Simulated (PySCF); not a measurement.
**One shape, several levels: doublet [SiH2]−**

Aim: a comparison of 6 runs (UHF/STO-3G, UHF/3-21G, U-revPBE/aug-cc-pVTZ, U-wB97X/aug-cc-pVTZ, UB2PLYP/aug-cc-pVTZ, USCS-MP2/aug-cc-pVTZ) of doublet [SiH2]−. 

The results are computed with PySCF 2.14.0.

2 further runs of the same task are left out: 2 set aside as unsound or not needed.

## 1. The system as given

[SiH2]− has 3 atoms, charge -1, and is taken as a doublet. As SMILES of the parent species, `[SiH2]`. Geometry: relaxed at PBE0-D4/def2-TZVP. That shape belongs to the parent species and isn't relaxed for this state.

Bond lengths: Si1–H2 1.525 Å, Si1–H3 1.525 Å. Angles: H2–Si1–H3 91.2°.

## 2. The energy at UHF/STO-3G (run 1)

calc.py

```python
from pyscf import gto

mol = gto.M(
    atom=[
    ('Si', (-0.491200, 0.468600, -0.213600)),
    ('H', (0.840300, 0.578600, 0.522500)),
    ('H', (-0.349100, -1.047200, -0.308900)),
],
    verbose=3,
    charge=-1,
    max_memory=1860,
    basis='sto-3g',
    spin=1,
)

hf = mol.UHF()
hf.conv_tol = 1e-10
hf.kernel()
if not hf.converged:
    hf = hf.newton().run(hf.mo_coeff, hf.mo_occ)

e_tot = hf.e_tot
print('E = %.10f Eh' % e_tot)
```

On the command line:

```
OMP_NUM_THREADS=1 python calc.py
```

The log of the run:

```text
converged SCF energy = -286.461173847415  <S^2> = 0.75559988  2S+1 = 2.0055921
E = -286.4611738474 Eh
```

It took 0.79 s on 1 thread of Arm Neoverse V1, shared host; peak memory 0.12 GiB.

## 3. A single-point energy at UHF/3-21G (run 2)

calc.py

```python
from pyscf import gto, scf

mol = gto.Mole()
mol.atom = '''
Si    -0.491200     0.468600    -0.213600
H      0.840300     0.578600     0.522500
H     -0.349100    -1.047200    -0.308900
'''
mol.verbose = 3
mol.charge = -1
mol.basis = '3-21g'
mol.max_memory = 1860
mol.spin = 1
mol.build()

mf = scf.UHF(mol)
mf.conv_tol = 1e-10
mf.kernel()
if not mf.converged:
    mf = mf.newton().run(mf.mo_coeff, mf.mo_occ)

e_final = mf.e_tot
print('E = %.10f Eh' % e_final)
```

On the command line:

```
OMP_NUM_THREADS=1 python calc.py
```

The log of the run:

```text
converged SCF energy = -288.496983814641  <S^2> = 0.75805833  2S+1 = 2.0080422
E = -288.4969838146 Eh
```

Run time: 0.64 s. Hardware: 1 thread of Arm Neoverse V1, shared host; peak memory 0.099 GiB.

Runs 3 to 5 aren't shown in full; the table further down has their settings and results.

## 4. A single-point energy at USCS-MP2/aug-cc-pVTZ (run 6)

job.py

```python
from pyscf import gto, mp

mol = gto.M(
    atom='''
Si  -0.491200   0.468600  -0.213600
H    0.840300   0.578600   0.522500
H   -0.349100  -1.047200  -0.308900
''',
    verbose=3,
    max_memory=1860,
    basis='aug-cc-pvtz',
    spin=1,
    charge=-1,
)

calc0 = mol.UHF()
calc0.conv_tol = 1e-10
calc0.kernel()
if not calc0.converged:
    calc0 = calc0.newton().run(calc0.mo_coeff, calc0.mo_occ)

pt = mp.MP2(calc0, frozen=5).run()
e_final = calc0.e_tot + 1.2 * pt.e_corr_os + pt.e_corr_ss / 3
print('E = %.10f Eh' % e_final)
```

On the command line:

```
OMP_NUM_THREADS=1 python job.py
```

The log of the run:

```text
converged SCF energy = -290.052056107339  <S^2> = 0.77542532  2S+1 = 2.0252657
E(UMP2) = -290.179368618314  E_corr = -0.1273125109746
E(SCS-UMP2) = -290.187196687126  E_corr = -0.135140579786837
E = -290.1871966871 Eh
```

It took 3.3 s on 1 thread of Arm Neoverse V1, shared host; peak memory 0.21 GiB.

## 5. All runs side by side

```
run                 level  integration grid  frozen core orbitals  energy (Eh)  HOMO energy (eV)  LUMO energy (eV)   ⟨S²⟩  wall time
  1            UHF/STO-3G                 –                     –  -286.461174              5.01             18.20  0.756     0.79 s
  2             UHF/3-21G                 –                     –  -288.496984             -0.85              8.21  0.758     0.64 s
  3  U-revPBE/aug-cc-pVTZ                 5                     –  -290.603923              1.46              2.70  0.757       11 s
  4   U-wB97X/aug-cc-pVTZ                 5                     –  -290.648479             -1.17              4.19  0.756       17 s
  5   UB2PLYP/aug-cc-pVTZ                 5                     5  -290.534493              0.11              3.52  0.760       13 s
  6  USCS-MP2/aug-cc-pVTZ                 –                     5  -290.187197             -1.27              4.02  0.775      3.3 s
```

## 6. Outcome

```
                                                         quantity          value
                                              run 6: total energy  -290.18720 Eh
run 6: HOMO energy (Hartree–Fock orbitals) (highest over α and β)       -1.27 eV
 run 6: LUMO energy (Hartree–Fock orbitals) (lowest over α and β)        4.02 eV
               run 6: correlation energy (5 core orbitals frozen)     -135.1 mEh
                         run 6: ⟨S²⟩ of the reference determinant          0.775
```

**Reading.** Totals of different functionals can't be ranked against each other. In runs 1, 3, 5 the HOMO lies above zero, so the outermost electron may be held by the basis alone. In run 1 the basis is minimal, so the values are rough. All runs together took 46 s, the longest 17 s.
